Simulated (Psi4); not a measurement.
# BSiH5 (boranylsilane) at B3LYP/aug-cc-pVDZ (sweep point 4)

Aim: the vertical ionisation energy of BSiH5 (boranylsilane) at B3LYP/aug-cc-pVDZ (sweep point 4), from 2 runs. 

The calculation is run with Psi4 1.11.

4 further runs of the same task are left out: 4 set aside as unsound or not needed.

## 1. Starting point

The species is BSiH5 (7 atoms), meant as a singlet with charge 0. SMILES: `B[SiH3]`. The coordinates come from a PBE0-D4/def2-TZVP relaxation.

Bond lengths: B1–Si2 2.010 Å, B1–H3 1.196 Å, B1–H4 1.195 Å, Si2–H5 1.492 Å, Si2–H6 1.492 Å, Si2–H7 1.487 Å. Angles: B1–Si2–H5 108.8°, B1–Si2–H6 108.8°, B1–Si2–H7 115.1°, Si2–B1–H3 118.9°, Si2–B1–H4 123.6°, H5–Si2–H6 107.3°, H5–Si2–H7 108.3°, H6–Si2–H7 108.3°, H3–B1–H4 117.5°.

## 2. A single-point energy at B3LYP/aug-cc-pVDZ (sweep point 4)

Contents of input.dat:

```
memory 1600 MB

molecule geom {
  0 1
  B     -0.043200    -1.189000     0.204300
  Si     0.089100     0.785300    -0.148500
  H     -1.126000    -1.690600     0.290100
  H      0.906400    -1.902500     0.335400
  H     -0.616000     1.093400    -1.427200
  H     -0.623600     1.516700     0.939600
  H      1.474500     1.318800    -0.239500
  units angstrom
  symmetry c1
}

set puream true
set scf_type pk
set dft_radial_points 50
set dft_spherical_points 194

e, wfn = energy('b3lyp/aug-cc-pVDZ', return_wfn=True)
```

Launch:

```bash
$ psi4 -n 1 input.dat output.dat
```

output.dat:

```text
Psi4 1.11 release

   => Loading Basis Set <=

    Name: AUG-CC-PVDZ
    Role: ORBITAL
    Keyword: BASIS

         ---------------------------------------------------------
                                   SCF
                              RKS Reference
                        1 Threads,   1525 MiB Core
         ---------------------------------------------------------

  ==> Geometry <==

    Molecular point group: c1
    Full point group: C1

    Geometry (in Angstrom), charge = 0, multiplicity = 1:

       Center              X                  Y                   Z               Mass
    ------------   -----------------  -----------------  -----------------  -----------------
         B           -0.089367981854    -1.398393962865     0.249904798300    11.009305360000
         SI           0.042932018146     0.575906037135    -0.102895201700    27.976926534650
         H           -1.172167981854    -1.899993962865     0.335704798300     1.007825032230
         H            0.860232018146    -2.111893962865     0.381004798300     1.007825032230
         H           -0.662167981854     0.884006037135    -1.381595201700     1.007825032230
         H           -0.669767981854     1.307306037135     0.985204798300     1.007825032230
         H            1.428332018146     1.109406037135    -0.193895201700     1.007825032230

  Running in c1 symmetry.

  Rotational constants: A =      2.11955  B =      0.35826  C =      0.34276 [cm^-1]
  Rotational constants: A =  63542.50972  B =  10740.23288  C =  10275.70418 [MHz]
  Nuclear repulsion =   47.564448936710967

  Charge       = 0
  Multiplicity = 1
  Electrons    = 24
  Nalpha       = 12
  Nbeta        = 12

  ==> Algorithm <==

  SCF Algorithm Type is PK.
  DIIS enabled.
  MOM disabled.
  Fractional occupation disabled.
  Guess Type is SAD.
  Energy threshold   = 1.00e-06
  Density threshold  = 1.00e-06
  Integral threshold = 1.00e-12

  ==> Primary Basis <==

  Basis Set: AUG-CC-PVDZ
    Blend: AUG-CC-PVDZ
    Number of shells: 45
    Number of basis functions: 95
    Number of Cartesian functions: 99
    Spherical Harmonics?: true
    Max angular momentum: 2

  ==> DFT Potential <==

   => LibXC <=

    Version 7.1.2

   => Composite Functional: B3LYP <=

    B3LYP Hyb-GGA Exchange-Correlation Functional

    Deriv               =              1
    GGA                 =           TRUE
    Meta                =          FALSE

    Exchange Hybrid     =           TRUE
    MP2 Hybrid          =          FALSE

   => Exchange Functionals <=

    0.0800   Slater exchange
    0.7200         Becke 88

   => Exact (HF) Exchange <=

    0.2000               HF

   => Correlation Functionals <=

    0.1900   Vosko, Wilk & Nusair (VWN5_RPA)
    0.8100   Lee, Yang & Parr

   => LibXC Density Thresholds  <==

    XC_HYB_GGA_XC_B3LYP:  1.00E-15

   => Molecular Quadrature <=

    Radial Scheme          =       TREUTLER
    Pruning Scheme         =           NONE
    Nuclear Scheme         =       TREUTLER

    Blocking Scheme        =         OCTREE
    BS radius alpha        =              1
    Pruning alpha          =              1
    Radial Points          =             50
    Spherical Points       =            194
    Total Points           =          66911
    Total Blocks           =            580
    Max Points             =            256
    Max Functions          =             95
    Weights Tolerance      =       1.00E-15

  ==> Integral Setup <==

  Using in-core PK algorithm.
   Calculation information:
      Number of atoms:                   7
      Number of AO shells:              45
      Number of primitives:            113
      Number of atomic orbitals:        99
      Number of basis functions:        95

      Integral cutoff                 1.00e-12
      Number of threads:                 1

  Performing in-core PK
  Using 20798160 doubles for integral storage.
  We computed 536034 shell quartets total.
  Whereas there are 536130 unique shell quartets.

  ==> DiskJK: Disk-Based J/K Matrices <==

    J tasked:                  Yes
    K tasked:                  Yes
    wK tasked:                  No
    Memory [MiB]:              959
    Schwarz Cutoff:          1E-12

  Cached 100.0% of DFT collocation blocks in 0.180 [GiB].

  Minimum eigenvalue in the overlap matrix is 1.2555380955E-04.
  Reciprocal condition number of the overlap matrix is 1.3637337447E-05.
    Using symmetric orthogonalization.

  ==> Pre-Iterations <==

  SCF Guess: Superposition of Atomic Densities via on-the-fly atomic UHF (no occupation information).

   -------------------------
    Irrep   Nso     Nmo
   -------------------------
     A         95      95
   -------------------------
    Total      95      95
   -------------------------

  ==> Iterations <==

                        Total Energy        Delta E     RMS |[F,P]|

   @RKS iter SAD:  -316.66745166705670   -3.16667e+02   0.00000e+00
   @RKS iter   1:  -317.22206776100097   -5.54616e-01   3.56038e-03 DIIS/ADIIS
   @RKS iter   2:  -317.26206226264884   -3.99945e-02   2.76296e-03 DIIS/ADIIS
   @RKS iter   3:  -317.31994281424568   -5.78806e-02   2.96234e-04 DIIS/ADIIS
   @RKS iter   4:  -317.32062407293165   -6.81259e-04   6.63033e-05 DIIS
   @RKS iter   5:  -317.32065784787011   -3.37749e-05   1.49625e-05 DIIS
   @RKS iter   6:  -317.32065938039835   -1.53253e-06   1.42504e-06 DIIS
   @RKS iter   7:  -317.32065939695423   -1.65559e-08   2.06764e-07 DIIS
  Energy and wave function converged.

  ==> Post-Iterations <==

   Electrons on quadrature grid:
      Ntotal   =   23.9999639598 ; deviation = -3.604e-05

    Orbital Energies [Eh]
    ---------------------

    Doubly Occupied:

       1A    -66.129793     2A     -6.782045     3A     -5.277745
       4A     -3.636403     5A     -3.636153     6A     -3.635207
       7A     -0.562634     8A     -0.484878     9A     -0.374129
      10A     -0.352010    11A     -0.335812    12A     -0.304138

    Virtual:

      13A     -0.098309    14A     -0.004650    15A      0.007586
      16A      0.022943    17A      0.025608    18A      0.029343
      19A      0.031119    20A      0.032355    21A      0.047833
      22A      0.057343    23A      0.063399    24A      0.082069
      25A      0.088514    26A      0.100599    27A      0.104938
      28A      0.107288    29A      0.113074    30A      0.137562
      31A      0.149815    32A      0.172812    33A      0.188798
      34A      0.189870    35A      0.204103    36A      0.233662
      37A      0.259412    38A      0.269830    39A      0.272504
      40A      0.280057    41A      0.308813    42A      0.314112
      43A      0.330207    44A      0.335413    45A      0.346439
      46A      0.357768    47A      0.391074    48A      0.392229
      49A      0.420662    50A      0.429408    51A      0.449095
      52A      0.450154    53A      0.457467    54A      0.460627
      55A      0.501566    56A      0.522770    57A      0.533631
      58A      0.538976    59A      0.557177    60A      0.573580
      61A      0.575923    62A      0.620717    63A      0.629715
      64A      0.664588    65A      0.671883    66A      0.757071
      67A      0.797701    68A      0.801543    69A      0.816379
      70A      0.896375    71A      0.934716    72A      0.970112
      73A      1.037938    74A      1.084446    75A      1.086939
      76A      1.164278    77A      1.176636    78A      1.294380
      79A      1.433066    80A      1.487688    81A      1.540299
      82A      1.648846    83A      1.655092    84A      1.758213
      85A      1.788240    86A      1.823401    87A      1.840955
      88A      1.909672    89A      1.920040    90A      1.922187
      91A      2.034738    92A      2.055587    93A      2.151573
      94A      2.292141    95A      2.338949

    Final Occupation by Irrep:
              A
    DOCC [    12 ]
    NA   [    12 ]
    NB   [    12 ]

  @RKS Final Energy:  -317.32065939695423

   => Energetics <=

    Nuclear Repulsion Energy =             47.5644489367109671
    One-Electron Energy =                -531.3048530327736216
    Two-Electron Energy =                 188.0388209548061695
    DFT Exchange-Correlation Energy =     -21.6190762556977099
    Empirical Dispersion Energy =           0.0000000000000000
    VV10 Nonlocal Energy =                  0.0000000000000000
    Total Energy =                       -317.3206593969542268

Computation Completed

Properties will be evaluated at   0.000000,   0.000000,   0.000000 [a0]

Properties computed using the SCF density matrix

 Multipole Moments:

 ------------------------------------------------------------------------------------
     Multipole            Electronic (a.u.)      Nuclear  (a.u.)        Total (a.u.)
 ------------------------------------------------------------------------------------

 L = 1.  Multiply by 2.5417464519 to convert [e a0] to [Debye]
 Dipole X            :          0.1237354           -0.1158999            0.0078355
 Dipole Y            :         -0.8127127            0.6794414           -0.1332713
 Dipole Z            :          0.1459890           -0.1220477            0.0239413
 Magnitude           :                                                    0.1356312

 ------------------------------------------------------------------------------------

	total time  =          4 seconds =       0.07 minutes

    Psi4 run time: 0:00:04.27
```

It took 5.4 s on 1 thread of Intel Xeon Platinum 8559C (Emerald Rapids), shared host; peak memory 0.63 GiB.

(Continued in part 2 of 2.)
